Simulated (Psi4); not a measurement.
# C2H3O+ (SMILES CC#[O+]): CASSCF(6,6)/def2-SVP (density fitting, density fitting for correlation, nat orbs yes, sweep point 4)

What is the energy change on altering one bond length of C2H3O+ at CASSCF(6,6)/def2-SVP (density fitting, density fitting for correlation, nat orbs yes, sweep point 4)? 

Program for the calculation: Psi4 1.11.

## (1) Starting point

C2H3O+ has 6 atoms, charge +1, and is taken as a singlet. As SMILES, `CC#[O+]`. The shape is that of a PBE0-D4/def2-TZVP optimisation.

Bond lengths: C1–C2 1.418 Å, C2–O3 1.111 Å, C1–H4 1.098 Å, C1–H5 1.098 Å, C1–H6 1.098 Å. Angles: C1–C2–O3 180.0°, C2–C1–H4 108.3°, C2–C1–H5 108.3°, C2–C1–H6 108.3°, H4–C1–H5 110.6°, H4–C1–H6 110.6°, H5–C1–H6 110.6°.

## (2) A single-point energy at CASSCF(6,6)/def2-SVP (density fitting, density fitting for correlation, nat orbs yes, sweep point 4)

job.dat reads:

```
memory 1600 mb

molecule m {
  1 1
  C     -0.321600     0.308400    -0.192600
  C      0.617700    -0.592600     0.370000
  O      1.353900    -1.298000     0.810700
  H     -0.073700     0.447100    -1.253200
  H     -1.324100    -0.126000    -0.083500
  H     -0.252100     1.261200     0.348500
  symmetry c1
}

set {
  basis               def2-SVP
  puream              true
  scf_type            df
  restricted_docc     [8]
  active              [6]
  mcscf_type          df
  mcscf_maxiter       80
  mcscf_r_convergence 0.0001
  mcscf_e_convergence 1e-06
  nat_orbs            true
}

e, wfn = energy('casscf', return_wfn=True)
```

Started as:

```bash
psi4 -i job.dat -o job.out -n 1
```

job.out:

```text
[...]
  Running in c1 symmetry.
[...]
  Nuclear repulsion =   64.708135160100070
[...]
  Multiplicity = 1
[...]
  Nalpha       = 11
  Nbeta        = 11
[...]
    Number of basis functions: 57
[...]
   @DF-RHF iter   1:  -151.85180509700427   -2.55397e-01   7.10130e-03 DIIS/ADIIS
[...]
   @DF-RHF iter  11:  -151.93998307802593   -2.07478e-12   3.28408e-09 DIIS
[...]
    Orbital Energies [Eh]
    ---------------------
    Doubly Occupied:
       1A    -20.972199     2A    -11.720718     3A    -11.547887
       4A     -1.815723     5A     -1.345635     6A     -1.066112
       7A     -0.963756     8A     -0.961863     9A     -0.961858
      10A     -0.847447    11A     -0.847428
[...]
      Warning! Maxstep = 0.90, scaling to 0.50
   @DF-MCSCF  2:   -151.993116429349   -3.1733e-02  5.05e-03  2.28e-06    8    1  TS
[...]
   @DF-MCSCF Final Energy: -152.038139464978883
[...]
    Warning: Norm of correction (root 0) is < 1.0E-13
   @CI  1:     0   -152.038139464979   0.0000E+00   9.2666E-13 c
   ==> Energetics <==
    SCF energy =         -151.939983078025932
    Total MCSCF energy = -152.038139464978883
[...]
 Multipole Moments:
 ------------------------------------------------------------------------------------
     Multipole            Electronic (a.u.)      Nuclear  (a.u.)        Total (a.u.)
 ------------------------------------------------------------------------------------
 L = 1.  Multiply by 2.5417464519 to convert [e a0] to [Debye]
 Dipole X            :          2.3859883           -3.0822134           -0.6962250
 Dipole Y            :         -2.2683675            2.9556645            0.6872971
 Dipole Z            :          1.4187987           -1.8458973           -0.4270987
 Magnitude           :                                                    1.0674830
[...]
```

It took 5.1 s on 1 thread of AMD EPYC 7R43 (Zen 3), shared host; peak memory 0.21 GiB.

## (3) The distorted shape

input.dat reads:

```
memory 1600 MB

molecule {
  1 1
  C     -0.356350    -0.168006    -0.463153
  C      0.582950    -1.069006     0.099447
  O      1.319150    -1.774406     0.540147
  H     -0.108450    -0.029306    -1.523753
  H     -1.358850    -0.602406    -0.354053
  H     -0.252100     1.261200     0.348500
  units angstrom
  symmetry c1
}

set reference rhf
set puream true
set scf_type df
set restricted_docc [8]
set active [6]
set mcscf_type df
set mcscf_maxiter 80
set mcscf_r_convergence 0.0001
set mcscf_e_convergence 1e-06
set nat_orbs true

e = energy('casscf/def2-SVP')
```

Started as:

```bash
psi4 -n 1 input.dat output.dat
```

output.dat:

```text
[...]
  Running in c1 symmetry.
[...]
  Nuclear repulsion =   63.199834247246280
[...]
  Multiplicity = 1
[...]
  Nalpha       = 11
  Nbeta        = 11
[...]
    Number of basis functions: 57
[...]
   @DF-RHF iter   1:  -151.77017395011418   -4.36237e-01   6.76242e-03 DIIS/ADIIS
[...]
   @DF-RHF iter  12:  -151.85466650948501   -7.10543e-13   5.54365e-09 DIIS
[...]
    Orbital Energies [Eh]
    ---------------------
    Doubly Occupied:
       1A    -20.959539     2A    -11.710524     3A    -11.570319
       4A     -1.804705     5A     -1.320120     6A     -1.052961
       7A     -0.954072     8A     -0.952070     9A     -0.930812
      10A     -0.840964    11A     -0.732789
[...]
      Warning! Maxstep = 0.76, scaling to 0.50
   @DF-MCSCF  2:   -151.926047253914   -4.8255e-02  5.89e-03  1.63e-06   10    1  TS
[...]
   @DF-MCSCF Final Energy: -151.969680402471681
[...]
    Warning: Norm of correction (root 0) is < 1.0E-13
   @CI  1:     0   -151.969680402472   1.7764E-15   6.4919E-13 c
   ==> Energetics <==
    SCF energy =         -151.854666509485014
    Total MCSCF energy = -151.969680402471681
[...]
 Multipole Moments:
 ------------------------------------------------------------------------------------
     Multipole            Electronic (a.u.)      Nuclear  (a.u.)        Total (a.u.)
 ------------------------------------------------------------------------------------
 L = 1.  Multiply by 2.5417464519 to convert [e a0] to [Debye]
 Dipole X            :          2.3207400           -3.0519298           -0.7311898
 Dipole Y            :         -2.5487329            3.3708373            0.8221045
 Dipole Z            :          1.2317816           -1.6101189           -0.3783374
 Magnitude           :                                                    1.1634576
[...]
```

Run time: 5.1 s. Hardware: 1 thread of AMD EPYC 7R43 (Zen 3), shared host; peak memory 0.21 GiB.

## (4) Results

Level: CASSCF(6,6)/def2-SVP (density fitting, density fitting for correlation, nat orbs yes, sweep point 4).

```
                                                         quantity          value
                                        first shape: total energy  -152.03814 Eh
                                    distorted shape: total energy  -151.96968 Eh
energy change with the C1–H6 bond stretched from 1.098 to 1.647 Å       1.863 eV
```

In words: With the C1–H6 bond stretched from 1.098 to 1.647 Å the energy rises by 1.86 eV (180 kJ/mol). The first shape isn't relaxed at this level, so the change isn't measured from a minimum.
